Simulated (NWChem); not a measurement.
## An input for C2HF3 (SMILES FC=C(F)F)

C2HF3 has 6 atoms, charge 0, and is taken as a singlet. SMILES: `FC=C(F)F`. The coordinates come from a PBE0-D4/def2-TZVP relaxation.

```jsonl
{"atom": "F", "x (Å)": "-0.8860", "y (Å)": "-0.7756", "z (Å)": "1.3119"}
{"atom": "C", "x (Å)": "-0.3533", "y (Å)": "0.1816", "z (Å)": "0.5536"}
{"atom": "C", "x (Å)": "0.3427", "y (Å)": "-0.1213", "z (Å)": "-0.5266"}
{"atom": "F", "x (Å)": "0.5778", "y (Å)": "-1.3341", "z (Å)": "-0.9553"}
{"atom": "F", "x (Å)": "0.8855", "y (Å)": "0.7870", "z (Å)": "-1.3031"}
{"atom": "H", "x (Å)": "-0.5246", "y (Å)": "1.1984", "z (Å)": "0.8734"}
```

Settings wanted:

```
task                      : excited
method                    : CIS
basis set                 : def2-TZVP
reference                 : RHF
relativity                : none
SCF convergence threshold : 1e-08
iteration cap             : 80
number of roots           : 1
states                    : singlet
module                    : tddft
```

Question: Give an NWChem 7.3.0 job that does this.

Answer: This one ran through:

a.nw:
```
start a
memory total 2200 mb

geometry units angstrom noautosym nocenter noautoz
   F    -0.886000   -0.775600    1.311900
   C    -0.353300    0.181600    0.553600
   C     0.342700   -0.121300   -0.526600
   F     0.577800   -1.334100   -0.955300
   F     0.885500    0.787000   -1.303100
   H    -0.524600    1.198400    0.873400
end

basis "ao basis" spherical bse
   * library def2-TZVP
end

dft
   xc hfexch
   mult 1
   convergence energy 1e-08
   iterations 80
   print low
end

tddft
   cis
   nroots 1
   notriplet
end

task tddft
```

```bash
$ nwchem a.nw > a.out
```

Calculated total energy: -374.74213 Eh.

Timing: the NWChem run behind this (6 atoms in its input) took 2.5 min (wall time) on one thread of Intel Xeon Platinum 8488C (Sapphire Rapids). The host was shared with other jobs, which can slow a run.
